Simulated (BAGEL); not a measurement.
# HNO (SMILES N=O): NEVPT2(12,9)/def2-TZVPPD (density fitting with cc-pvqz-jkfit)

Aim: the energy change on altering one bond length of HNO at NEVPT2(12,9)/def2-TZVPPD (density fitting with cc-pvqz-jkfit), from 2 runs. 

The results are computed with BAGEL 1.2.2.

### 1 Starting point

HNO has 3 atoms, charge 0, and is taken as a singlet. As SMILES, `N=O`. The shape is that of a PBE0-D4/def2-TZVP optimisation.

Bond lengths: N1–O2 1.190 Å, N1–H3 1.063 Å. Angles: O2–N1–H3 108.9°.

### 2 The energy at NEVPT2(12,9)/def2-TZVPPD (density fitting with cc-pvqz-jkfit)

The input, job.json:

```json
{ "bagel": [

{
  "title": "molecule",
  "basis": "def2-tzvppd.json",
  "df_basis": "cc-pvqz-jkfit",
  "angstrom": "true",
  "geometry": [
    { "atom": "N", "xyz": [      -0.283700,       0.312790,      -0.117160 ] },
    { "atom": "O", "xyz": [       0.755300,       0.397200,       0.456500 ] },
    { "atom": "H", "xyz": [      -0.471600,      -0.709980,      -0.339350 ] }
  ]
},

{
  "title": "hf"
},

{
  "title": "casscf",
  "nstate": 1,
  "nact": 9,
  "nclosed": 2,
  "maxiter": 200,
  "natocc": "true"
},

{
  "title": "nevpt2",
  "nstate": 1,
  "nact": 9,
  "nclosed": 2,
  "maxiter": 200,
  "natocc": "true",
  "ncore": 2
},

{
  "title": "print",
  "file": "orbitals.molden",
  "orbitals": "true"
}

]}
```

The basis set def2-TZVPPD is read from a file made from the Basis Set Exchange's data (not shown).

Command:

```console
$ BAGEL_NUM_THREADS=1 BAGEL job.json > job.out
```

Output:

```text
* using 1 threads per process

  ===============================================================
  ===============================================================

  *** Geometry ***

  { "atom" : "N", "xyz" : [     -0.536115,      0.591087,     -0.221400 ] },
  { "atom" : "O", "xyz" : [      1.427310,      0.750599,      0.862660 ] },
  { "atom" : "H", "xyz" : [     -0.891195,     -1.341668,     -0.641279 ] },

  Number of auxiliary basis functions:      263

  Since a DF basis is specified, we compute 2- and 3-index integrals:
    o Being stored without compression. Storage requirement is 0.019 GB

  Number of basis functions:       94
  Number of electrons      :       16

    * METHOD: MOLECULE                             0.08

  *** RHF ***

  === Nuclear Repulsion ===
    30.6971917102

      * DIIS with orbital gradients will be used.

  === RHF iteration (def2-tzvppd.json) ===
      0       -129.68795951          0.02491328           0.01
      1       -129.76766575          0.01983184           0.02
      2       -129.84364095          0.00252053           0.01
      3       -129.84523845          0.00111789           0.01
      4       -129.84555434          0.00019787           0.01
      5       -129.84558106          0.00009045           0.01
      6       -129.84558776          0.00002692           0.01
      7       -129.84558838          0.00000765           0.01
      8       -129.84558841          0.00000256           0.01
      9       -129.84558842          0.00000084           0.01
     10       -129.84558842          0.00000024           0.01
     11       -129.84558842          0.00000010           0.02
     12       -129.84558842          0.00000002           0.01
     13       -129.84558842          0.00000001           0.01
     14       -129.84558842          0.00000000           0.01
    * SCF iteration converged.

    * Permanent dipole moment:
           (    0.329250,     0.630224,     0.252734) a.u.

    * METHOD: HF                                   0.29

  ---------------------------
      CASSCF calculation
  ---------------------------

    * nstate   :      1
    * nclosed  :      2
    * nact     :      9
    * nvirt    :     83
  === CASSCF iteration (def2-tzvppd.json) ===

    * Using the second-order algorithm

      0  0      -129.87399901     3.98e-03      0.11

      1  0      -129.90137311     1.67e-03      0.24

      2  0      -129.93077678     2.02e-03      0.22

      3  0      -129.94408660     1.02e-03      0.24

      4  0      -129.96238979     2.13e-03      0.25

      5  0      -129.97597431     1.50e-03      0.27

      6  0      -129.97789705     6.11e-04      0.28

      7  0      -129.97812423     2.57e-04      0.29

      8  0      -129.97816785     1.23e-04      0.28

      9  0      -129.97817959     6.53e-05      0.29

     10  0      -129.97818338     3.69e-05      0.28

     11  0      -129.97818471     2.16e-05      0.28

     12  0      -129.97818520     1.30e-05      0.28

     13  0      -129.97818539     7.88e-06      0.28

     14  0      -129.97818546     4.82e-06      0.29

     15  0      -129.97818548     2.96e-06      0.29

     16  0      -129.97818549     1.82e-06      0.29

     17  0      -129.97818550     1.13e-06      0.29

     18  0      -129.97818550     6.96e-07      0.29

     19  0      -129.97818550     4.30e-07      0.28

     20  0      -129.97818550     2.66e-07      0.28

     21  0      -129.97818550     1.65e-07      0.27

     22  0      -129.97818550     1.02e-07      0.27

     23  0      -129.97818550     6.30e-08      0.26

     24  0      -129.97818550     3.90e-08      0.24

     25  0      -129.97818550     2.41e-08      0.23

     26  0      -129.97818550     1.49e-08      0.22

     27  0      -129.97818550     9.25e-09      0.22

    * Second-order optimization converged. *

     guess   0:   closed 111111...            open .........

  === FCI iteration ===

      0  0      -129.84110728     6.49e-03      0.00
      1  0      -129.96139125     2.49e-03      0.00
      2  0      -129.97563038     1.02e-03      0.00
      3  0      -129.97774980     3.94e-04      0.00
      4  0      -129.97811392     1.43e-04      0.00
      5  0      -129.97816956     5.84e-05      0.00
      6  0      -129.97818110     3.07e-05      0.00
      7  0      -129.97818417     1.79e-05      0.00
      8  0      -129.97818519     9.25e-06      0.00
      9  0      -129.97818544     4.44e-06      0.00
     10  0      -129.97818549     1.93e-06      0.00
     11  0      -129.97818550     7.32e-07      0.00
     12  0      -129.97818550     2.53e-07      0.00
     13  0      -129.97818550     8.58e-08      0.00
     14  0      -129.97818550     2.98e-08      0.00
     15  0      -129.97818550     1.09e-08      0.00
     16  0      -129.97818550     4.45e-09      0.00
     17  0      -129.97818550     1.92e-09      0.00
     18  0      -129.97818550     7.82e-10      0.00
     19  0      -129.97818550     2.64e-10      0.00
    ** throwing out 1 trial vectors **
     20  0 *    -129.97818550     8.33e-11      0.00

     * ci vector, state   0, <S^2> = 0.0000
       222222...    -0.9621936300
       22222.2..     0.1753354487
       222.22.2.     0.0712779201
       2222bab.a    -0.0542228789
       2222aba.b    -0.0542228789
       2222.2..2     0.0510115441

    * METHOD: CASSCF                               7.41

    * freezing 2 orbitals

  === DF-NEVPT2 calculation ===

    * 3-index integral transformation done
    * assembly done

      NEVPT2 correlation energy:   -0.2776021669      0.14

          (+0)      0.0000000000
          (+0)'     0.0000000000
          (+1)      0.0000000000
          (+1)'     0.0000000000
          (+2)      0.0000000000
          (-1)      0.0000000000
          (-1)'    -0.1075655585
          (-2)     -0.1700366084

      NEVPT2 total energy:       -130.2557876667

    * METHOD: NEVPT2                              24.38

    * METHOD: PRINT                                0.02

  ===============================================================
```

Run time: 32 s. Hardware: 1 thread of Arm Neoverse V1, shared host; peak memory 1.3 GiB.

### 3 The distorted shape at the same level

The input, job.json:

```json
{ "bagel" : [

{
  "title" : "molecule",
  "basis" : "def2-tzvppd.json",
  "df_basis" : "cc-pvqz-jkfit",
  "angstrom" : "true",
  "geometry" : [
    { "atom" : "N", "xyz" : [   -0.227324,    0.619652,   -0.050496 ] },
    { "atom" : "O", "xyz" : [    0.811676,    0.704062,    0.523164 ] },
    { "atom" : "H", "xyz" : [   -0.471600,   -0.709980,   -0.339350 ] }
  ]
},
{ "title" : "hf" },
{ "title" : "nevpt2", "nstate" : 1, "nact" : 9, "nclosed" : 2, "maxiter" : 200, "natocc" : "true", "ncore" : 2 },
{ "title" : "print", "file" : "orbitals.molden", "orbitals" : "true" }

]}
```

The basis set def2-TZVPPD is read from a file made from the Basis Set Exchange's data (not shown).

Command:

```console
$ BAGEL_NUM_THREADS=1 BAGEL job.json > job.out
```

Output:

```text
* using 1 threads per process

  ===============================================================
  ===============================================================

  *** Geometry ***

  { "atom" : "N", "xyz" : [     -0.429580,      1.170973,     -0.095424 ] },
  { "atom" : "O", "xyz" : [      1.533845,      1.330484,      0.988637 ] },
  { "atom" : "H", "xyz" : [     -0.891195,     -1.341668,     -0.641279 ] },

  Number of auxiliary basis functions:      263

  Since a DF basis is specified, we compute 2- and 3-index integrals:
    o Being stored without compression. Storage requirement is 0.019 GB

  Number of basis functions:       94
  Number of electrons      :       16

    * METHOD: MOLECULE                             0.07

  *** RHF ***

  === Nuclear Repulsion ===
    29.6057117675

      * DIIS with orbital gradients will be used.

  === RHF iteration (def2-tzvppd.json) ===
      0       -129.60758758          0.02648112           0.01
      1       -129.67366623          0.02463063           0.01
      2       -129.79861314          0.00272129           0.01
      3       -129.80073470          0.00140529           0.01
      4       -129.80131440          0.00028313           0.01
      5       -129.80137315          0.00012067           0.01
      6       -129.80138582          0.00003996           0.01
      7       -129.80138731          0.00001318           0.01
      8       -129.80138743          0.00000489           0.01
      9       -129.80138745          0.00000161           0.01
     10       -129.80138745          0.00000051           0.01
     11       -129.80138745          0.00000024           0.01
     12       -129.80138745          0.00000005           0.01
     13       -129.80138745          0.00000002           0.01
     14       -129.80138745          0.00000001           0.01
    * SCF iteration converged.

    * Permanent dipole moment:
           (    0.225686,     0.417752,     0.171564) a.u.

    * METHOD: HF                                   0.28

    * freezing 2 orbitals
  ---------------------------
      CASSCF calculation
  ---------------------------

    * nstate   :      1
    * nclosed  :      2
    * nact     :      9
    * nvirt    :     83
  === CASSCF iteration (def2-tzvppd.json) ===

    * Using the second-order algorithm

      0  0      -129.83721030     4.55e-03      0.12

      1  0      -129.89873455     3.34e-03      0.23

      2  0      -129.91358183     1.28e-03      0.22

      3  0      -129.93160732     1.89e-03      0.23

      4  0      -129.95585777     2.06e-03      0.25

      5  0      -129.95983118     6.61e-04      0.27

      6  0      -129.96007027     2.02e-04      0.26

      7  0      -129.96008760     6.28e-05      0.26

      8  0      -129.96008910     2.03e-05      0.27

      9  0      -129.96008924     6.87e-06      0.26

     10  0      -129.96008925     2.40e-06      0.28

     11  0      -129.96008926     8.55e-07      0.29

     12  0      -129.96008926     3.10e-07      0.26

     13  0      -129.96008926     1.13e-07      0.25

     14  0      -129.96008926     4.17e-08      0.24

     15  0      -129.96008926     1.54e-08      0.22

     16  0      -129.96008926     5.69e-09      0.21

    * Second-order optimization converged. *

     guess   0:   closed 111111...            open .........

  === FCI iteration ===

      0  0      -129.79472734     6.77e-03      0.00
      1  0      -129.93597601     2.91e-03      0.00
      2  0      -129.95590392     1.27e-03      0.00
      3  0      -129.95932484     4.96e-04      0.00
      4  0      -129.95993484     1.91e-04      0.00
      5  0      -129.96005834     8.75e-05      0.00
      6  0      -129.96008330     4.08e-05      0.00
      7  0      -129.96008794     1.97e-05      0.00
      8  0      -129.96008909     7.76e-06      0.00
      9  0      -129.96008924     2.71e-06      0.00
     10  0      -129.96008925     9.55e-07      0.00
     11  0      -129.96008926     3.80e-07      0.00
     12  0      -129.96008926     1.55e-07      0.00
     13  0      -129.96008926     5.92e-08      0.00
     14  0      -129.96008926     2.21e-08      0.00
     15  0      -129.96008926     8.71e-09      0.00
     16  0      -129.96008926     3.28e-09      0.00
     17  0      -129.96008926     1.22e-09      0.00
     18  0      -129.96008926     4.30e-10      0.00
     19  0      -129.96008926     1.76e-10      0.00
    ** throwing out 1 trial vectors **
     20  0 *    -129.96008926     9.18e-11      0.00

     * ci vector, state   0, <S^2> = -0.0000
       222222...    -0.9445643152
       22222.2..     0.1999826996
       2222.2.2.     0.1640316314
       222.22..2     0.0648395672
       222ab2.ab     0.0603904846
       222ba2.ba     0.0603904846
       22b2a2ab.     0.0514716248
       22a2b2ba.     0.0514716248

  === DF-NEVPT2 calculation ===

    * 3-index integral transformation done
    * assembly done

      NEVPT2 correlation energy:   -0.2708270048      0.13

          (+0)      0.0000000000
          (+0)'     0.0000000000
          (+1)      0.0000000000
          (+1)'     0.0000000000
          (+2)      0.0000000000
          (-1)      0.0000000000
          (-1)'    -0.1075681267
          (-2)     -0.1632588780

      NEVPT2 total energy:       -130.2309162616

    * METHOD: NEVPT2                              27.85

    * METHOD: PRINT                                0.02

  ===============================================================
```

It took 29 s on 1 thread of Arm Neoverse V1, shared host; peak memory 1.3 GiB.

### 4 Summary of results

Level: NEVPT2(12,9)/def2-TZVPPD (density fitting with cc-pvqz-jkfit), 2 core orbitals frozen.

```
                                                         quantity          value
                                        first shape: total energy  -130.25579 Eh
                                    distorted shape: total energy  -130.23092 Eh
energy change with the N1–H3 bond stretched from 1.063 to 1.382 Å       0.677 eV
```

What this shows: With the N1–H3 bond stretched from 1.063 to 1.382 Å the energy rises by 0.68 eV (15.6 kcal/mol). The first shape isn't relaxed at this level, so the change isn't measured from a minimum.
